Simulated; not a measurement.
One start relaxed at several levels (unnamed code in def2-TZVP; the program runs unrestricted): [ethylamine]+, multiplicity 2.

```xyz
10

C      1.0439     0.4932     0.0285
C     -0.0879    -0.5178    -0.1761
N     -1.3667     0.1362    -0.0286
H      1.9654    -0.0355    -0.1545
H      0.9667     1.2587    -0.7709
H      1.0192     0.9345     0.9234
H      0.0291    -1.3386     0.6077
H     -0.0121    -1.0096    -1.1550
H     -2.1414    -0.5268    -0.1291
H     -1.4163     0.6057     0.8546
```
Charge +1, spin multiplicity 2.

Bonds are judged by distance (1.2 times the sum of covalent radii, 1.32 for bridging hydrogen, 1.5 where pieces are held stiffly; atoms across a flat four-ring of two O, N, S or halogen bridges, and doubly bridged s-block atoms, are not joined).

The multiplicity alone is fixed; the levels may sit in different spatial states.

```csv
level,first stationary point,lowering from it (kcal/mol),final structure,point group,C–C bonds (Å),C–N bonds (Å),C–H bonds (Å),lowest mode (cm⁻¹),"rough cost (core-s, shared machine)"
r2SCAN,minimum,0.0,same bonds,Cs,1.506,1.412,1.089 to 1.112,94,300
B3LYP (VWN5),minimum,0.0,same bonds,Cs,1.512,1.413,1.089 to 1.112,76,300
PBE0,minimum,0.0,same bonds,Cs,1.504,1.406,1.090 to 1.112,102,200
```

No other multiplicity that converged ends lower.
r2SCAN, PBE0: At the end point <S²> = 0.76.
B3LYP (VWN5): At the end point <S²> = 0.75.
